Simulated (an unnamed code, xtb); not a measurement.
One start relaxed at several levels (xtb for GFN2-xTB, else the unnamed code in def2-TZVP; correlated levels with the program's default frozen cores; the unnamed code runs restricted): NH3, start shape: trigonal planar.

```xyz
4

N      0.0000     0.0000     0.0000
H     -0.0566     0.7889    -0.7241
H     -0.8536    -0.2345     0.6053
H      0.9102    -0.5545     0.1188
```
Charge 0, spin multiplicity 1.

The start has about D3h symmetry, which a relaxation tends to keep; saddle points are then followed down their imaginary modes, and whether a run stops on one can hang on numerical noise. Bonds are judged by distance (1.2 times the sum of covalent radii, 1.32 for bridging hydrogen, 1.5 where pieces are held stiffly; atoms across a flat four-ring of two O, N, S or halogen bridges, and doubly bridged s-block atoms, are not joined).

```tsv
level	first stationary point	lowering from it (kcal/mol)	final structure	point group	N–H bonds (Å)	lowest mode (cm⁻¹)	rough cost (core-s, shared machine)
GFN2-xTB	first-order saddle, 971i cm⁻¹	6.1	same bonds, pyramidal, angles summing to 323°	C3v	1.013	1161	-
HF	first-order saddle, 873i cm⁻¹	4.8	same bonds, pyramidal, angles summing to 325°	C3v	0.999	1099	4
CAM-B3LYP	first-order saddle, 777i cm⁻¹	4.1	same bonds, pyramidal, angles summing to 324°	C3v	1.012	1003	9
MP2	first-order saddle, 831i cm⁻¹	5.0	same bonds, pyramidal, angles summing to 321°	C3v	1.013	1051	7
CCSD(T)	?	?	?	C3v	?	?	30
```

**Question.** Estimate the withheld CCSD(T) entries.

**Answer.** 
- CCSD(T), first stationary point: first-order saddle, 860i cm⁻¹
- CCSD(T), lowering from it (kcal/mol): 5.5
- CCSD(T), final structure: same bonds, pyramidal, angles summing to 320°
- CCSD(T), N–H bonds (Å): 1.016
- CCSD(T), lowest mode (cm⁻¹): 1079
